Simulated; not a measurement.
# ClHSSi: composite energy at a relaxed geometry in Python

A script is to give a composite energy at a relaxed geometry; the system is ClHSSi. SMILES: S[Si]Cl.

Program: the Python package of the program. The levels of theory stand in the script. These are calculated values, not measurements.

### Step 1. The system

Bond lengths: S1–Si2 2.101 Å, Si2–Cl3 2.017 Å, S1–H4 1.318 Å. Angles: S1–Si2–Cl3 107.1°, Si2–S1–H4 98.8°.

Input file clhssi.xyz:

```xyz
4

S    -0.16460    0.95560   -0.61230
Si   -0.11730   -0.85680    0.44880
Cl    1.78110   -1.12840    1.07260
H    -1.44370    0.96930   -0.92930
```

### Step 2. The script

Contents of composite_clhssi.py:

```python
# -*- coding: utf-8 -*-
import itertools
import warnings

import dft
from ase.data import atomic_numbers, covalent_radii
import numpy as np

warnings.simplefilter("ignore", dft.DeckWarning)

clhssi = dft.Crystal.molecule_from_extxyz("clhssi.xyz")

calculation = (
    clhssi.calculation()
    .basis(gaussian="def2-SVP")
    .functional("b3lyp", dispersion="d4")
)
symbols = [site.symbol for site in clhssi.cartesian_sites]
start = np.array([site.position_ang for site in clhssi.cartesian_sites], dtype=float)
r = calculation.relax(force_tolerance=0.01, max_steps=100).run(threads=1, pin="off").report
end = np.array(r["positions_ang"])
radius = [covalent_radii[atomic_numbers[s]] for s in symbols]
span = lambda where, i, j: np.linalg.norm(where[i] - where[j])
bonded = [(i, j) for i, j in itertools.combinations(range(len(symbols)), 2) if min(span(start, i, j), span(end, i, j)) < 1.2 * (radius[i] + radius[j])]
print("pair        before    after (A)")
for i, j in bonded:
    print(f"{symbols[i]}{i}-{symbols[j]}{j}".ljust(10), f"{span(start, i, j):8.4f} {span(end, i, j):8.4f}")

minimum = dft.Crystal.molecule()
for symbol, place in zip(symbols, end):
    minimum = minimum.atom(symbol, place.tolist())
at_minimum = minimum.calculation()
level = lambda method, basis: at_minimum.basis(gaussian=basis).correlation(method).run(threads=1, pin="off").report
small, large, cluster = level("mp2", "cc-pVDZ"), level("mp2", "cc-pVTZ"), level("ccsd_t", "cc-pVDZ")
corr = lambda each: (each["free_energy_ev"] - each["reference_energy_ev"]) / 27.211386246
mp2_limit = (27 * corr(large) - 8 * corr(small)) / 19
pieces = {"HF / cc-pVTZ": large["reference_energy_ev"] / 27.211386246, "MP2 correlation, DZ-TZ limit": mp2_limit, "CCSD(T) - MP2 / cc-pVDZ": corr(cluster) - corr(small)}
for name, value in pieces.items():
    print(f"{name:32s} {value:14.6f} Ha")
print(f"{'sum':32s} {sum(pieces.values()):14.6f} Ha")
print("T1 diagnostic", round(cluster["correlation"]["coupled_cluster"]["t1_diagnostic"], 4))
```

### Step 3. Running it

Started as:

```
python composite_clhssi.py
```

The log of the run:

```text
pair        before    after (A)
S0-Si1       2.1007   2.1637
S0-H3        1.3179   1.3565
Si1-Cl2      2.0166   2.1120
HF / cc-pVTZ                       -1146.648577 Ha
MP2 correlation, DZ-TZ limit          -0.511498 Ha
CCSD(T) - MP2 / cc-pVDZ               -0.050474 Ha
sum                                -1147.210549 Ha
T1 diagnostic 0.0154
```

Run time: 17 s. Hardware: 1 thread of Arm Neoverse V1, shared host; peak memory 0.26 GiB.

### Step 4. The relaxation of run 0, step by step

Step by step:

| step | E - E(step 1) (eV) | largest force component (eV/Å) |
| --- | --- | --- |
| 1 | 0.0000 | 2.3568 |
| 2 | -0.1317 | 0.6953 |
| 3 | -0.2301 | 0.1125 |
| 4 | -0.2306 | 0.0433 |
| 5 | -0.2306 | 0.0107 |
| 6 | -0.2306 | 0.0016 |

Step 1 is the start.

Before: Bond lengths: S1–Si2 2.101 Å, Si2–Cl3 2.017 Å, S1–H4 1.318 Å. Angles: S1–Si2–Cl3 107.1°, Si2–S1–H4 98.8°.

After: Bond lengths: S1–Si2 2.164 Å, Si2–Cl3 2.112 Å, S1–H4 1.356 Å. Angles: S1–Si2–Cl3 97.4°, Si2–S1–H4 93.5°.

Run 0 is this relaxation; the runs after it count from 1.

### Step 5. The engine's runs

One row for each of the 3 runs:

| run | basis | method | energy (eV) | iterations in all | CPU time (s) |
| --- | --- | --- | --- | --- | --- |
| 1 | cc-pVDZ | mp2 | -31210.0334 | 12 | 0.72 |
| 2 | cc-pVTZ | mp2 | -31214.4807 | 20 | 1.9 |
| 3 | cc-pVDZ | ccsd_t | -31211.4069 | 18 | 1.4 |

### Step 6. What came out

| quantity | value |
| --- | --- |
| T1 diagnostic | 0.0154 |
| composite energy | -1147.210549 Ha |
| runs compared | 3 |

**Reading.** All 3 runs converged, in 12 to 20 cycles. A T1 diagnostic under about 0.02 supports a single-reference treatment, as here. Run 0: The relaxation took 5 moves; the largest shift is 0.130 Å, of atom 2 (Si). Caveats:
- The sum leaves out core correlation, relativity, the Hartree-Fock basis error and zero-point energy; a DZ-TZ extrapolation is rough.
- b3lyp holds the VWN-RPA fit, as in Gaussian; the form of ORCA and Turbomole is b3lyp5.
- Inner cores stay frozen, so this is valence correlation.
- For Al to Cl the sets with a tight d function, cc-pV(X+d)Z, are usual.
